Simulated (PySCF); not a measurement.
Gas-phase reaction: 2 SiHF2 + 2 CHF + C2H4 = 2 CH3SiF3 + C2H2 (acetylene)

Energies from PySCF, thermal terms from the rigid-rotor harmonic-oscillator model, ideal gas at 1 bar. † marks an energy on the PBE0/def2-TZVP geometry and frequencies. MP2 and CCSD(T) freeze the core. Open shells (unrestricted): SiHF2 (multiplicity 2); the rest are closed-shell singlets. SiHF2, CHF: computed as isolated molecules; such fragments, hydroxides, amides, oligomers or adducts are transient or little studied in the gas. MP2 isn't extrapolated to the basis-set limit. CCSD(T) isn't extrapolated to the basis-set limit.

PBE/def2-TZVP† gives ΔH°(298 K) = -1418 kJ.

### Question
What do MP2/def2-TZVPP†, ωB97M-V/def2-TZVP†, CCSD(T)/def2-SVP† give?

### Answer
MP2/def2-TZVPP†: -1552 kJ; ωB97M-V/def2-TZVP†: -1478 kJ; CCSD(T)/def2-SVP†: -1405 kJ. For scale, ΔH°(298 K) is -1418 kJ at this level, -1478 kJ at ωB97M-V/def2-TZVP†, and runs from -1557 to -1320 kJ over the 20 levels computed.
